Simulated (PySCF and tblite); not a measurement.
The numbers below are computed, except where a source is named.
2 diastereomers of C4H8F2, numbered alike:

```tsv
isomer	SMILES	descriptors (one enantiomer)
A	[CH3:1][C@@H:2]([F:3])[C@H:4]([CH3:5])[F:6]	2R, 4S
B	[CH3:1][C@H:2]([F:3])[C@H:4]([CH3:5])[F:6]	2S, 4S
```

Each isomer is a Boltzmann average at 298.15 K over at most 4 conformers: PBE0-D3(BJ)/def2-SVP geometries, energies B3LYP/def2-TZVP (IEF-PCM, chloroform) (D3(BJ) added where defined), GFN2-xTB thermal terms. Programs: PySCF with density fitting and tblite.

Task: Rank the isomers by free energy at 298.15 K.

Result: 
| isomer | ΔG (kcal/mol) | ΔE, lowest conformer | conformers | largest weight % | rms dipole (D) |
| --- | --- | --- | --- | --- | --- |
| A | 0.0 | 0.2 | 2 | 70 | 2.72 |
| B | 0.6 | 0.0 | 3 | 45 | 3.11 |

ΔG is for one enantiomer.

Task: If they could interconvert freely, what would the mixture hold (chiral isomers as racemates)?

Result: A 57 %, B 43 %. A racemate gains RT ln 2.

Timing: the calculation behind this (14 atoms in its input) took 24 min of wall time on one thread of Intel Xeon at 2.5 GHz, with a peak memory of 1.1 GiB. The host was shared with other jobs.
